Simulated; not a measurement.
Input file for the program: R-CCSD(T)/aug-cc-pV(D+d)Z on CH4O (SMILES CO) with ghost functions, monomers drawn apart or pushed together. Files ending in .json are basis or fitting sets from the Basis Set Exchange.

Input:
```yaml
crystal:
  periodic: [false, false, false]
  atoms:
    - {symbol: C, position_ang: [0.17176765, -0.14514753, 3.23696212]}
    - {symbol: O, position_ang: [0.40483866, 0.10261287, 1.83150714]}
    - {symbol: H, position_ang: [1.11829807, -0.10408685, 3.77292528]}
    - {symbol: H, position_ang: [-0.24539201, -1.14633524, 3.29828749]}
    - {symbol: H, position_ang: [-0.53889851, 0.57745062, 3.63644458]}
    - {symbol: H, position_ang: [0.84638122, 0.94956967, 1.69536627]}
basis:
  gaussian:
    orbitals: aug-cc-pV_D+d_Z.json
    ghost_atoms:
      - {symbol: Al, position_ang: [-0.93399048, -0.20950248, 0.66319500]}
      - {symbol: H, position_ang: [-1.00403283, -1.79703820, 0.73833161]}
      - {symbol: H, position_ang: [-0.19991915, 0.49795950, -0.56239399]}
      - {symbol: H, position_ang: [-2.12697173, 0.59237235, 1.36059115]}
magnetization: {spin_polarized: false}
correlation: {method: ccsd_t, electrons: outside_noble_gas}
scf: {lower_state_search: off}
```

Program output:

```
WARN dft: RAYON_NUM_THREADS=1 ignored (pool sized by the plan → 1); use --threads N
Functional definition: HF
these checks for a lower state are left out or cut short: stability, starts, cluster_reference, orbital_swaps, neighbouring_geometries, increment
integrals: 0.32 GiB planned
1224 factors; integrals over basis functions are off by at most 7.9e-4 eV
mean field: 0.30 GiB planned
mean field evaluation 1: about -3129.0267 eV, gradient 3.1e1 eV
mean field evaluation 2: about -3129.0269 eV, gradient 3.1e1 eV
mean field evaluation 4: about -3130.9448 eV, gradient 2.7e0 eV
mean field evaluation 8: about -3130.9662 eV, gradient 1.0e-4 eV
mean field -3130.96622983 eV, -115.0608867012 hartree, gradient 1.1e-6 eV, S^2 0.000000; 0 other end points of the search recorded, 0 dependent functions left out
2 core orbitals not correlated
reference -3130.96622983 eV, -115.0608867012 hartree; 7, 7 occupied and 132, 132 virtual orbitals, 1224 factors
second order -9.85306169 eV of doubles, -0.00000000 eV of singles
coupled cluster: 1.06 GiB planned
cycle   1  -10.17606233 eV  change   -3.2e-1 eV  update   6.8e-2
cycle   2  -10.42190508 eV  change   -2.5e-1 eV  update   1.9e-2
cycle   3  -10.48533084 eV  change   -6.3e-2 eV  update   9.4e-3
cycle   4  -10.48318305 eV  change    2.1e-3 eV  update   2.0e-3
cycle   5  -10.48310332 eV  change    8.0e-5 eV  update   7.7e-4
cycle   6  -10.48340205 eV  change   -3.0e-4 eV  update   2.5e-4
cycle   7  -10.48332840 eV  change    7.4e-5 eV  update   9.2e-5
cycle   8  -10.48329427 eV  change    3.4e-5 eV  update   3.2e-5
cycle   9  -10.48329676 eV  change   -2.5e-6 eV  update   1.2e-5
perturbative correction -0.29227540 eV, -0.0107409228 hartree
Total energy: -3141.74180199 eV, -115.4568816742 hartree
Checks for a lower state left out: stability, starts, cluster_reference, orbital_swaps, neighbouring_geometries, increment
```

Self-consistency was reached.

Cost: very roughly 8 core-seconds.
